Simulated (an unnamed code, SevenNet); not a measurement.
Chalcopyrite AgInSe2: properties by level of theory

```json
[
 {"level (code)": "SevenNet-l3i5", "lattice parameter a (Å)": "6.212", "c axis length (Å)": "12.042"},
 {"level (code)": "LDA (unnamed code)", "lattice parameter a (Å)": "5.983", "c axis length (Å)": "11.776"},
 {"level (code)": "r²SCAN+rVV10 (unnamed code)", "lattice parameter a (Å)": "6.116", "c axis length (Å)": "11.802"},
 {"level (code)": "HSE06 (unnamed code)", "lattice parameter a (Å)": "6.163", "c axis length (Å)": "11.909"}
]
```

Caveats: the relaxation could not lower the start's symmetry, so the cell can be a saddle point above a distorted one (SevenNet-l3i5, HSE06). The unnamed code's density-functional and Hartree–Fock values are scalar-relativistic unless marked +SOC, with PAW data made under PBE.

Static lattice: no zero-point or thermal effects.

The unnamed code is a first-principles code.
